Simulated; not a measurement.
# NH₃S (triplet): trial inputs and their diagnosis at distance N1–H4 along a hydrogen transfer = 1.459 Å

1 input is run for NH₃S (triplet) as typed; the log has to tell whether the result can be used and what must change.

Method: the settings change from run to run; program: unnamed code, Gaussian basis.

9 further runs of the same task are left out: 1 for a mislabelled method, 8 that didn't finish.

## (1) What is computed

The geometry derives from fragments relaxed apart (PBE0/def2-TZVP) and kept rigid, so it is no stationary point. A hydrogen atom is moved between rigid fragments.

5 atoms, charge 0, spin multiplicity 3.

Atoms are counted from 1 here; the program's logs count them from 0.

Bond lengths: N1–H2 1.012 Å, N1–H3 1.012 Å, H4–S5 1.558 Å. Angles: H2–N1–H3 107.1°.

As a file:

```xyz
5
charge 0, multiplicity 3
N    -1.98819   -0.01161   -0.01807
H    -2.28547    0.95622   -0.01807
H    -2.28547   -0.41391    0.86219
H    -0.52919   -0.01161   -0.01807
S     1.02881   -0.01161   -0.01807
```

## (2) Try 1

File in.yaml:

```yaml
crystal:
  periodic: [false, false, false]
  atoms:
    - {symbol: N, position_ang: [-1.988194, -0.011611, -0.018071]}
    - {symbol: H, position_ang: [-2.285474, 0.956222, -0.018071]}
    - {symbol: H, position_ang: [-2.285473, -0.413910, 0.862188]}
    - {symbol: H, position_ang: [-0.529194, -0.011611, -0.018072]}
    - {symbol: S, position_ang: [1.028806, -0.011610, -0.018072]}
basis:
  gaussian: {orbitals: STO-3G}
magnetization: {spin_polarized: false, initial_magnetization: 3}
correlation: {method: fic_mrcisd_q_relaxed, electrons: outside_noble_gas, active_space: {window: {electrons: 10, orbitals: 6}}}
scf: {lower_state_search: full}
```

Started as:

```console
dft run in.yaml --threads 1 --pin off --events-out ev --progress --plain --max-ram 2393MiB
```

Output:

```text
Error: a molecule whose nuclei and cores have a total charge of 26 cannot have a net charge of 0 together with 3 unpaired electrons
```

Wall time 0.03 s (1 thread of Arm Neoverse V2, shared host).

**Diagnosis.** The run was refused. The number of unpaired electrons doesn't fit the electron count. Fix: make charge and initial_magnetization agree.

## (3) How the runs ended

```
try                           level    ended                                                            cause    time
  1  MRCISD+Q(relaxed)(10,6)/STO-3G  refused  the number of unpaired electrons doesn't fit the electron count  0.03 s
```

1 refused.
